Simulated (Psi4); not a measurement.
# HNO3 (peroxynitrous acid) at MP2/6-311+G(d,p)

What is the energy change on altering one bond length of HNO3 (peroxynitrous acid) at MP2/6-311+G**? 

The calculation is run with Psi4 1.11.

1 further run of the same task is left out (set aside as unsound or not needed).

## (1) The molecule

The species is HNO3 (5 atoms), meant as a singlet with charge 0. As SMILES, `O=NOO`. Geometry: relaxed at PBE0-D4/def2-TZVP. This is one conformer, not always the lowest.

Bond lengths: O1–N2 1.180 Å, N2–O3 1.353 Å, O3–O4 1.401 Å, O4–H5 0.984 Å. Angles: O1–N2–O3 114.6°, N2–O3–O4 114.1°, O3–O4–H5 101.0°.

## (2) The energy at MP2/6-311+G(d,p)

Contents of hno3.json:

```json
{
  "schema_name": "qcschema_input",
  "schema_version": 1,
  "molecule": {
    "schema_name": "qcschema_molecule",
    "schema_version": 2,
    "symbols": ["O", "N", "O", "O", "H"],
    "geometry": [0.25766416, -1.57850713, 1.85015526, -1.64740654, -1.18731492, 0.75738333, -1.46470782, 0.54524268, -1.11304869, 0.96111471, 1.56257674, -1.41266476, 1.8933544, 0.65800264, -0.08178735],
    "molecular_charge": 0,
    "molecular_multiplicity": 1,
    "fix_symmetry": "c1"
  },
  "driver": "energy",
  "model": {
    "method": "mp2",
    "basis": "6-311+G**"
  },
  "keywords": {
    "puream": true,
    "e_convergence": 1e-09,
    "d_convergence": 1e-08,
    "scf_type": "pk",
    "num_frozen_docc": 4,
    "mp2_type": "conv"
  }
}
```

Started as:

```
$ psi4 --qcschema hno3.json -n 1 --memory 2200MB
```

stdout:

```text
[...]
  Running in c1 symmetry.
[...]
  Nuclear repulsion =  124.505206427260205
[...]
  Multiplicity = 1
[...]
  Nalpha       = 16
  Nbeta        = 16
[...]
    Number of basis functions: 94
[...]
   @RHF iter   1:  -279.35414820241817   -6.85189e-01   5.62666e-03 ADIIS/DIIS
[...]
   @RHF iter  14:  -279.47510121981321   -5.96856e-12   6.51302e-09 DIIS
[...]
    Orbital Energies [Eh]
    ---------------------
    Doubly Occupied:
       1A    -20.724089     2A    -20.687759     3A    -20.672088
       4A    -15.826003     5A     -1.674182     6A     -1.527677
       7A     -1.308367     8A     -0.964704     9A     -0.849808
      10A     -0.772471    11A     -0.756584    12A     -0.642818
      13A     -0.628012    14A     -0.627716    15A     -0.507899
      16A     -0.500257
[...]
  @RHF Final Energy:  -279.47510121981321
   => Energetics <=
    Nuclear Repulsion Energy =            124.5052064272602053
    One-Electron Energy =                -630.6197493005183787
    Two-Electron Energy =                 226.6394416534449761
    Total Energy =                       -279.4751012198132116
[...]
 Multipole Moments:
 ------------------------------------------------------------------------------------
     Multipole            Electronic (a.u.)      Nuclear  (a.u.)        Total (a.u.)
 ------------------------------------------------------------------------------------
 L = 1.  Multiply by 2.5417464519 to convert [e a0] to [Debye]
 Dipole X            :         -0.8546069            1.1412181            0.2866112
 Dipole Y            :         -0.5696693            0.3893579           -0.1803115
 Dipole Z            :          0.3412740           -0.0412057            0.3000683
 Magnitude           :                                                    0.4524369
[...]
	SCS-MP2 Total Energy (a.u.)        :  -280.23624420228003
	SOS-MP2 Total Energy (a.u.)        :  -280.22210365871825
	SCSN-MP2 Total Energy (a.u.)       :  -279.85316120346721
[...]
	SOS-PI-MP2 Total Energy (a.u.)     :  -280.27956538478787
[...]
	MP2 Total Energy (a.u.)            :  -280.26452528940371
[...]
```

The result, in JSON:

```text
{
 "driver": "energy",
 "model": {
  "method": "mp2",
  "basis": "6-311+G**"
 },
 "success": true,
 "return_result": -280.2645252894037,
 "properties": {
  "calcinfo_nbasis": 94,
  "calcinfo_nmo": 94,
  "calcinfo_nalpha": 16,
  "calcinfo_nbeta": 16,
  "calcinfo_natom": 5,
  "nuclear_repulsion_energy": 124.5052064272602,
  "return_energy": -280.2645252894037,
  "scf_one_electron_energy": -630.6197493005184,
  "scf_two_electron_energy": 226.63944165344498,
  "scf_dipole_moment": [0.2866111729826235, -0.1803114763155974, 0.30006825672112747],
  "scf_total_energy": -279.4751012198132,
  "scf_iterations": 14,
  "mp2_same_spin_correlation_energy": -0.21480680889431147,
  "mp2_opposite_spin_correlation_energy": -0.5746172606961802,
  "mp2_singles_energy": 0.0,
  "mp2_doubles_energy": -0.7894240695904917,
  "mp2_correlation_energy": -0.7894240695904955,
  "mp2_total_energy": -280.2645252894037
 }
}
```

Run time: 6.9 s. Hardware: 1 thread of Intel Xeon 6975P-C (Granite Rapids), shared host; peak memory 0.52 GiB.

## (3) The distorted shape at the same level

Contents of hno3.xyz:

```xyz
5
HNO3
O     -0.505486    -1.104481     1.058334
N     -1.513606    -0.897471     0.480064
O     -1.416926     0.019359    -0.509726
O      0.508600     0.826880    -0.747550
H      1.001920     0.348200    -0.043280
```

Contents of run.py:

```python
import psi4

psi4.set_memory('2200 MB')
psi4.set_num_threads(1)
psi4.set_output_file('run.log', False)

with open('hno3.xyz') as f:
    atoms = ''.join(f.readlines()[2:])
geom = psi4.geometry('0 1\n' + atoms + 'symmetry c1\nno_reorient\nno_com')

options = {'basis': '6-311+G**', 'puream': True, 'e_convergence': 1e-09, 'd_convergence': 1e-08, 'scf_type': 'pk', 'num_frozen_docc': 4, 'mp2_type': 'conv'}
psi4.set_options(options)

energy_value = psi4.energy("mp2")
print(f'mp2 energy: {energy_value:.10f} Eh')
for k, v in sorted(psi4.core.scalar_variables().items()):
    print(f'{k:45s} {v:18.10f}')
```

Started as:

```
$ python run.py
```

run.log:

```text
[...]
  Running in c1 symmetry.
[...]
  Nuclear repulsion =  110.174092803880072
[...]
  Multiplicity = 1
[...]
  Nalpha       = 16
  Nbeta        = 16
[...]
    Number of basis functions: 94
[...]
   @RHF iter   1:  -278.78952460432038   -8.89608e-01   1.04692e-02 DIIS/ADIIS
[...]
   @RHF iter  19:  -279.36134187973659   -8.75389e-12   8.55742e-09 DIIS
[...]
    Orbital Energies [Eh]
    ---------------------
    Doubly Occupied:
       1A    -20.722619     2A    -20.710019     3A    -20.680091
       4A    -15.828054     5A     -1.633898     6A     -1.406389
       7A     -1.358957     8A     -0.939390     9A     -0.772689
      10A     -0.745392    11A     -0.714923    12A     -0.706538
      13A     -0.603268    14A     -0.538938    15A     -0.512782
      16A     -0.460085
[...]
  @RHF Final Energy:  -279.36134187973659
   => Energetics <=
    Nuclear Repulsion Energy =            110.1740928038800718
    One-Electron Energy =                -602.4028038388968298
    Two-Electron Energy =                 212.8673691552801870
    Total Energy =                       -279.3613418797365853
[...]
 Multipole Moments:
 ------------------------------------------------------------------------------------
     Multipole            Electronic (a.u.)      Nuclear  (a.u.)        Total (a.u.)
 ------------------------------------------------------------------------------------
 L = 1.  Multiply by 2.5417464519 to convert [e a0] to [Debye]
 Dipole X            :         40.1193389          -39.5024910            0.6168479
 Dipole Y            :         14.9828569          -15.1178714           -0.1350144
 Dipole Z            :         -2.8976854            3.2609719            0.3632865
 Magnitude           :                                                    0.7284966
[...]
	SCS-MP2 Total Energy (a.u.)        :  -280.18907631250096
	SOS-MP2 Total Energy (a.u.)        :  -280.11415114562516
	SCSN-MP2 Total Energy (a.u.)       :  -279.75694676084089
[...]
	SOS-PI-MP2 Total Energy (a.u.)     :  -280.23961935660657
[...]
	MP2 Total Energy (a.u.)            :  -280.21345843527121
[...]
```

On the terminal:

```text
mp2 energy: -280.2134584353 Eh
CURRENT CORRELATION ENERGY                         -0.8521165555
CURRENT ENERGY                                   -280.2134584353
CURRENT REFERENCE ENERGY                         -279.3613418797
DD SOLVATION ENERGY                                 0.0000000000
HF KINETIC ENERGY                                 278.6272322303
HF POTENTIAL ENERGY                              -557.9885741100
HF TOTAL ENERGY                                  -279.3613418797
HF VIRIAL RATIO                                     2.0026347376
MP2 CORRELATION ENERGY                             -0.8521165555
MP2 DOUBLES ENERGY                                 -0.8521165555
MP2 OPPOSITE-SPIN CORRELATION ENERGY               -0.6273410549
MP2 SAME-SPIN CORRELATION ENERGY                   -0.2247755006
MP2 SINGLES ENERGY                                  0.0000000000
MP2 TOTAL ENERGY                                 -280.2134584353
NUCLEAR REPULSION ENERGY                          110.1740928039
ONE-ELECTRON ENERGY                              -602.4028038389
PCM POLARIZATION ENERGY                             0.0000000000
PE ENERGY                                           0.0000000000
SCF ITERATION ENERGY                             -279.3613418797
SCF ITERATIONS                                     19.0000000000
SCF TOTAL ENERGY                                 -279.3613418797
SCS(N)-MP2 CORRELATION ENERGY                      -0.3956048811
SCS(N)-MP2 TOTAL ENERGY                          -279.7569467608
SCS-MP2 CORRELATION ENERGY                         -0.8277344328
SCS-MP2 TOTAL ENERGY                             -280.1890763125
SCS-MP2-VDW CORRELATION ENERGY                     -0.9153843006
SCS-MP2-VDW TOTAL ENERGY                         -280.2767261803
SOS-MP2 CORRELATION ENERGY                         -0.7528092659
SOS-MP2 TOTAL ENERGY                             -280.1141511456
SOS-PI-MP2 CORRELATION ENERGY                      -0.8782774769
SOS-PI-MP2 TOTAL ENERGY                          -280.2396193566
TWO-ELECTRON ENERGY                               212.8673691553
```

Wall time 7.8 s (1 thread of Intel Xeon 6975P-C (Granite Rapids), shared host); peak memory 0.51 GiB.

## (4) Summary of results

Level: MP2/6-311+G**, 4 core orbitals frozen.

| quantity | value |
| --- | --- |
| first shape: total energy | -280.26453 Eh |
| first shape: HOMO energy (Hartree–Fock orbitals) | -13.61 eV |
| first shape: LUMO energy (Hartree–Fock orbitals) | 1.70 eV |
| first shape: HOMO–LUMO gap (Hartree–Fock orbitals) | 15.31 eV |
| first shape: correlation energy (4 core orbitals frozen) | -789.4 mEh |
| distorted shape: total energy | -280.21346 Eh |
| distorted shape: HOMO energy (Hartree–Fock orbitals) | -12.52 eV |
| distorted shape: LUMO energy (Hartree–Fock orbitals) | -2.02 eV |
| distorted shape: HOMO–LUMO gap (Hartree–Fock orbitals) | 10.50 eV |
| distorted shape: correlation energy (4 core orbitals frozen) | -852.1 mEh |
| energy change with the O3–O4 bond stretched from 1.401 to 2.101 Å | 1.390 eV |

What this shows: One bond (distorted shape) is far stretched, which a spin-restricted single reference describes badly; perturbation theory on it can break down and give far too much correlation. With the O3–O4 bond stretched from 1.401 to 2.101 Å the energy rises by 1.39 eV (32 kcal/mol). The first shape isn't relaxed at this level, so the change isn't measured from a minimum. A restricted reference can't describe the breaking bond well at this length.
